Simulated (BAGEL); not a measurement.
# HF/STO-3G (density fitting with cc-pvqz-jkfit) run of C5H8 (cis-1,3-Pentadiene)

Aim: the energy change on altering one bond length of C5H8 (cis-1,3-Pentadiene) at HF/STO-3G (density fitting with cc-pvqz-jkfit), from 2 runs. 

The results are computed with BAGEL 1.2.2.

## 1. Starting point

C5H8 has 13 atoms, charge 0, and is taken as a singlet. As SMILES, `C=C/C=C\C`. The coordinates come from a PBE0-D4/def2-TZVP relaxation. This is one conformer, not always the lowest.

Bond lengths: C1–C2 1.333 Å, C2–C3 1.448 Å, C3–C4 1.337 Å, C4–C5 1.489 Å, C1–H6 1.086 Å, C1–H7 1.083 Å, C2–H8 1.086 Å, C3–H9 1.088 Å, C4–H10 1.087 Å, C5–H11 1.095 Å, C5–H12 1.095 Å, C5–H13 1.089 Å. Some angles: C1–C2–C3 123.6°, C2–C3–C4 126.7°, C3–C4–C5 127.5°, C1–C2–H8 118.6°, C3–C2–H8 117.8°, C2–C1–H6 121.3°, C2–C1–H7 121.7°, C2–C3–H9 115.5°, C4–C3–H9 117.9°, C3–C4–H10 117.2°.

## 2. The energy at HF/STO-3G (density fitting with cc-pvqz-jkfit)

The input, hf.json:

```json
{ "bagel": [

{
  "title": "molecule",
  "basis": "sto-3g",
  "df_basis": "cc-pvqz-jkfit",
  "angstrom": true,
  "geometry": [
    { "atom": "C", "xyz": [      -0.087750,       1.089120,      -2.224780 ] },
    { "atom": "C", "xyz": [       0.190570,       0.487280,      -1.068060 ] },
    { "atom": "C", "xyz": [      -0.810270,       0.159170,      -0.074530 ] },
    { "atom": "C", "xyz": [      -0.600940,      -0.441370,       1.101940 ] },
    { "atom": "C", "xyz": [       0.696870,      -0.909170,       1.661230 ] },
    { "atom": "H", "xyz": [      -1.104050,       1.369260,      -2.483640 ] },
    { "atom": "H", "xyz": [       0.686340,       1.320200,      -2.946140 ] },
    { "atom": "H", "xyz": [       1.222590,       0.225890,      -0.852940 ] },
    { "atom": "H", "xyz": [      -1.830410,       0.437560,      -0.328870 ] },
    { "atom": "H", "xyz": [      -1.469340,      -0.614670,       1.733010 ] },
    { "atom": "H", "xyz": [       0.663630,      -1.984780,       1.863180 ] },
    { "atom": "H", "xyz": [       0.901360,      -0.420670,       2.619550 ] },
    { "atom": "H", "xyz": [       1.541390,      -0.717820,       1.000060 ] }
  ]
},

{
  "title": "hf"
},

{
  "title": "print",
  "file": "orbitals.molden",
  "orbitals": true
}

]}
```

Started as:

```bash
$ BAGEL_NUM_THREADS=1 BAGEL hf.json > hf.out
```

What it wrote:

```text
* using 1 threads per process

  ===============================================================
  ===============================================================

  *** Geometry ***

  { "atom" : "C", "xyz" : [     -0.165823,      2.058139,     -4.204225 ] },
  { "atom" : "C", "xyz" : [      0.360125,      0.920826,     -2.018341 ] },
  { "atom" : "C", "xyz" : [     -1.531188,      0.300788,     -0.140841 ] },
  { "atom" : "C", "xyz" : [     -1.135612,     -0.834068,      2.082365 ] },
  { "atom" : "C", "xyz" : [      1.316893,     -1.718082,      3.139270 ] },
  { "atom" : "H", "xyz" : [     -2.086352,      2.587526,     -4.693399 ] },
  { "atom" : "H", "xyz" : [      1.296995,      2.494816,     -5.567398 ] },
  { "atom" : "H", "xyz" : [      2.310360,      0.426870,     -1.611823 ] },
  { "atom" : "H", "xyz" : [     -3.458974,      0.826869,     -0.621474 ] },
  { "atom" : "H", "xyz" : [     -2.776650,     -1.161558,      3.274914 ] },
  { "atom" : "H", "xyz" : [      1.254079,     -3.750691,      3.520900 ] },
  { "atom" : "H", "xyz" : [      1.703324,     -0.794951,      4.950232 ] },
  { "atom" : "H", "xyz" : [      2.912805,     -1.356483,      1.889840 ] },

  Number of auxiliary basis functions:      938

  Since a DF basis is specified, we compute 2- and 3-index integrals:
    o Being stored without compression. Storage requirement is 0.008 GB

  Number of basis functions:       33
  Number of electrons      :       38

    * METHOD: MOLECULE                             0.92

  *** RHF ***

  === Nuclear Repulsion ===
   156.3129980822

      * DIIS with orbital gradients will be used.

  === RHF iteration (sto-3g) ===
      0       -191.56748081          0.00743089           0.06
      1       -191.59859198          0.00209681           0.05
      2       -191.60086790          0.00067299           0.05
      3       -191.60102546          0.00009719           0.05
      4       -191.60102959          0.00002654           0.06
      5       -191.60103008          0.00000366           0.06
      6       -191.60103008          0.00000152           0.06
      7       -191.60103009          0.00000077           0.06
      8       -191.60103009          0.00000017           0.06
      9       -191.60103009          0.00000003           0.06
     10       -191.60103009          0.00000001           0.05
    * SCF iteration converged.

    * Permanent dipole moment:
           (   -0.047428,     0.063302,    -0.116048) a.u.

    * METHOD: HF                                   0.73

    * METHOD: PRINT                                0.00

  ===============================================================
```

Wall time 1.9 s (1 thread of Arm Neoverse V2, shared host); peak memory 0.091 GiB.

## 3. The distorted shape

The input, calc.json:

```json
{ "bagel" : [

{
  "title" : "molecule",
  "basis" : "sto-3g",
  "df_basis" : "cc-pvqz-jkfit",
  "angstrom" : true,
  "geometry" : [
    { "atom" : "C", "xyz" : [      -0.282422,       1.159290,      -2.308674 ] },
    { "atom" : "C", "xyz" : [      -0.004102,       0.557450,      -1.151954 ] },
    { "atom" : "C", "xyz" : [      -1.004942,       0.229340,      -0.158424 ] },
    { "atom" : "C", "xyz" : [      -0.795612,      -0.371200,       1.018046 ] },
    { "atom" : "C", "xyz" : [       0.696870,      -0.909170,       1.661230 ] },
    { "atom" : "H", "xyz" : [      -1.298722,       1.439430,      -2.567534 ] },
    { "atom" : "H", "xyz" : [       0.491668,       1.390370,      -3.030034 ] },
    { "atom" : "H", "xyz" : [       1.027918,       0.296060,      -0.936834 ] },
    { "atom" : "H", "xyz" : [      -2.025082,       0.507730,      -0.412764 ] },
    { "atom" : "H", "xyz" : [      -1.664012,      -0.544500,       1.649116 ] },
    { "atom" : "H", "xyz" : [       0.663630,      -1.984780,       1.863180 ] },
    { "atom" : "H", "xyz" : [       0.901360,      -0.420670,       2.619550 ] },
    { "atom" : "H", "xyz" : [       1.541390,      -0.717820,       1.000060 ] }
  ]
},

{
  "title" : "hf"
},

{
  "title" : "print",
  "file" : "orbitals.molden",
  "orbitals" : true
}

]}
```

Started as:

```bash
$ BAGEL_NUM_THREADS=1 BAGEL calc.json > calc.out
```

What it wrote:

```text
* using 1 threads per process

  ===============================================================
  ===============================================================

  *** Geometry ***

  { "atom" : "C", "xyz" : [     -0.533700,      2.190741,     -4.362762 ] },
  { "atom" : "C", "xyz" : [     -0.007752,      1.053428,     -2.176878 ] },
  { "atom" : "C", "xyz" : [     -1.899065,      0.433390,     -0.299378 ] },
  { "atom" : "C", "xyz" : [     -1.503489,     -0.701466,      1.923828 ] },
  { "atom" : "C", "xyz" : [      1.316893,     -1.718082,      3.139270 ] },
  { "atom" : "H", "xyz" : [     -2.454229,      2.720128,     -4.851936 ] },
  { "atom" : "H", "xyz" : [      0.929118,      2.627419,     -5.725934 ] },
  { "atom" : "H", "xyz" : [      1.942483,      0.559472,     -1.770360 ] },
  { "atom" : "H", "xyz" : [     -3.826850,      0.959471,     -0.780011 ] },
  { "atom" : "H", "xyz" : [     -3.144527,     -1.028956,      3.116378 ] },
  { "atom" : "H", "xyz" : [      1.254079,     -3.750691,      3.520900 ] },
  { "atom" : "H", "xyz" : [      1.703324,     -0.794951,      4.950232 ] },
  { "atom" : "H", "xyz" : [      2.912805,     -1.356483,      1.889840 ] },

  Number of auxiliary basis functions:      938

  Since a DF basis is specified, we compute 2- and 3-index integrals:
    o Being stored without compression. Storage requirement is 0.008 GB

  Number of basis functions:       33
  Number of electrons      :       38

    * METHOD: MOLECULE                             0.90

  *** RHF ***

  === Nuclear Repulsion ===
   152.5747172927

      * DIIS with orbital gradients will be used.

  === RHF iteration (sto-3g) ===
      0       -191.54551067          0.00762101           0.05
      1       -191.57720694          0.00215982           0.05
      2       -191.57962068          0.00059336           0.06
      3       -191.57973794          0.00010008           0.06
      4       -191.57974179          0.00002689           0.05
      5       -191.57974226          0.00000600           0.05
      6       -191.57974228          0.00000267           0.06
      7       -191.57974229          0.00000113           0.05
      8       -191.57974229          0.00000025           0.06
      9       -191.57974229          0.00000006           0.05
     10       -191.57974229          0.00000002           0.06
     11       -191.57974229          0.00000001           0.05
    * SCF iteration converged.

    * Permanent dipole moment:
           (   -0.050171,     0.062179,    -0.112849) a.u.

    * METHOD: HF                                   0.78

    * METHOD: PRINT                                0.00

  ===============================================================
```

It took 1.9 s on 1 thread of Arm Neoverse V2, shared host; peak memory 0.091 GiB.

## 4. What came out

At HF/STO-3G (density fitting with cc-pvqz-jkfit):

| quantity | value |
| --- | --- |
| first shape: total energy | -191.60103 Eh |
| first shape: dipole moment | 0.36 D |
| first shape: HOMO energy | -6.86 eV |
| first shape: LUMO energy | 6.70 eV |
| first shape: HOMO–LUMO gap | 13.56 eV |
| distorted shape: total energy | -191.57974 Eh |
| distorted shape: dipole moment | 0.35 D |
| distorted shape: HOMO energy | -6.96 eV |
| distorted shape: LUMO energy | 6.76 eV |
| distorted shape: HOMO–LUMO gap | 13.71 eV |
| energy change with the C4–C5 bond stretched from 1.489 to 1.712 Å | 0.579 eV |

With the C4–C5 bond stretched from 1.489 to 1.712 Å the energy rises by 0.58 eV (55.9 kJ/mol). The first shape isn't relaxed at this level, so the change isn't measured from a minimum. The minimal basis adds a large error of its own.
